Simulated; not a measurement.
The input, for the program:

```yaml
crystal:
  periodic: [false, false, false]
  atoms:
    - {symbol: Si, position_ang: [0.000000, -0.083231, 0.527232]}
    - {symbol: C, position_ang: [0.000000, 0.076222, -1.305753]}
    - {symbol: H, position_ang: [0.000000, 1.410897, 0.868536]}
basis:
  gaussian: {orbitals: cc-pVTZ}
total_charge: 1
magnetization: {spin_polarized: false, initial_magnetization: 2}
correlation: {method: fic_mrcisd_q, electrons: outside_noble_gas, active_space: {window: {electrons: 8, orbitals: 9}, shells: [{species: C, l: s, shell: 2}, {species: C, l: p, shell: 2}, {species: H, l: s, shell: 1}, {species: Si, l: s, shell: 3}, {species: Si, l: p, shell: 3}]}}
```

```sh
$ dft run in.yaml --threads 2 --pin off --events-out ev --progress --plain --max-ram 23808MiB --backend cuda --devices 0, --max-vram 18GiB
```

Roughly how long does this take on 2 threads of AMD EPYC 7R13 with a shared H100 80 GB, shared host, and how much host memory?

4.5 s wall and 0.86 GiB.

```
967 factors; integrals over basis functions are off by at most 2.1e-7 eV
mean field evaluation 1: about -8892.4355 eV, gradient 2.0e1 eV
mean field evaluation 2: about -8892.4425 eV, gradient 2.0e1 eV
mean field evaluation 4: about -8894.4851 eV, gradient 4.1e0 eV
mean field evaluation 8: about -8895.0629 eV, gradient 5.6e-1 eV
mean field evaluation 16: about -8895.0814 eV, gradient 8.9e-6 eV
mean field evaluation 32: about -8895.0620 eV, gradient 8.0e-1 eV
mean field evaluation 64: about -8893.3502 eV, gradient 4.0e-3 eV
mean field evaluation 96: about -8892.0546 eV, gradient 2.1e1 eV
mean field -8895.08141091 eV, -326.8882125481 hartree, gradient 8.9e-6 eV, S^2 2.000000; 8 other end points of the search recorded, 0 dependent functions left out
reference -8895.08141091 eV, -326.8882125481 hartree; 11, 9 occupied and 67, 69 virtual orbitals, 967 factors
state -8897.89139347 eV, -326.9914775027 hartree
contracted CI cycle   1: correlation 0.00000000 eV, 0.0000000000 hartree, residual 1.61e1 eV
contracted CI cycle   2: correlation -3.21633323 eV, -0.1181980662 hartree, residual 3.07e0 eV
contracted CI cycle   3: correlation -3.33755205 eV, -0.1226527757 hartree, residual 7.53e-1 eV
contracted CI cycle   4: correlation -3.34429904 eV, -0.1229007229 hartree, residual 1.91e-1 eV
contracted CI cycle   5: correlation -3.34471635 eV, -0.1229160588 hartree, residual 5.07e-2 eV
contracted CI cycle   6: correlation -3.34474426 eV, -0.1229170844 hartree, residual 1.32e-2 eV
contracted CI cycle   7: correlation -3.34474618 eV, -0.1229171550 hartree, residual 3.27e-3 eV
contracted CI cycle   8: correlation -3.34474630 eV, -0.1229171595 hartree, residual 8.40e-4 eV
state -8897.89139347 eV, -326.9914775027 hartree; corrected -8901.43656282 eV, -327.1217600733 hartree
Total energy: -8901.43656282 eV, -327.1217600733 hartree
Checks for a lower state left out: starts, orbital_swaps
```

Natural occupations: 1.9776 1.9491 1.7988 1.0083 0.9773 0.1905 0.0455 0.0273 0.0258.
